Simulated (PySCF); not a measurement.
C4H8O.
Atom-mapped SMILES: `[CH3:1]/[CH:2]=[CH:3]/[O:4][CH3:5]` (hydrogens: H6, H7, H8 on C1; H9 on C2; H10 on C3; H11, H12, H13 on C5)

Computed with PBE0-D3(BJ)/def2-SVP geometry optimisation, gas phase (PySCF 2.14.0).

(1) What internal coordinates does the optimisation give?

Answers

(1) 
```
                  bond  length (Å)
                 C1–C2       1.494
                 C2=C3       1.340
                 C3–O4       1.345
                 O4–C5       1.398
   C1–H6, C1–H7, C1–H8       1.102
                 C2–H9       1.094
                C3–H10       1.095
C5–H11, C5–H12, C5–H13       1.103
```

Bonds in one row agree within 0.01 Å and their mean is given. A selection of angles:
```
     angle  degrees
  C2–C1–H6    111.5
  H6–C1–H7    107.5
  C1–C2–C3    122.9
  C1–C2–H9    117.1
  C3–C2–H9    120.0
  C2–C3–O4    128.3
 C2–C3–H10    121.4
 O4–C3–H10    110.4
  C3–O4–C5    117.6
 O4–C5–H11    107.1
 O4–C5–H12    111.5
H11–C5–H12    109.1
H12–C5–H13    108.3
```

Torsions: C1–C2–C3–O4 180° (antiperiplanar); C2–C3–O4–C5 0° (synperiplanar).

The C–C distances run from 1.340 Å (C2=C3, drawn double) to 1.494 Å (C1–C2, drawn single), a spread of 0.154 Å. The 5 heavy atoms lie in one plane (0.001 Å rms). The C–O distances run from 1.345 Å (C3–O4, drawn single) to 1.398 Å (O4–C5, drawn single), a spread of 0.053 Å. Of the pairs four or more bonds apart, C5···H9 is among the closest relative to their van der Waals radii: 2.56 Å, 88 % of the sum of Bondi's values.

Point group: Cs (every atom within 0.08 Å of its image). PBE0-D3(BJ)/def2-SVP frequencies: not computed here. One conformer, not necessarily the lowest.

Timing: the PBE0-D3(BJ)/def2-SVP geometry optimisation behind this (13 atoms in its input) took 33 s of wall time on one thread (processor not recorded).
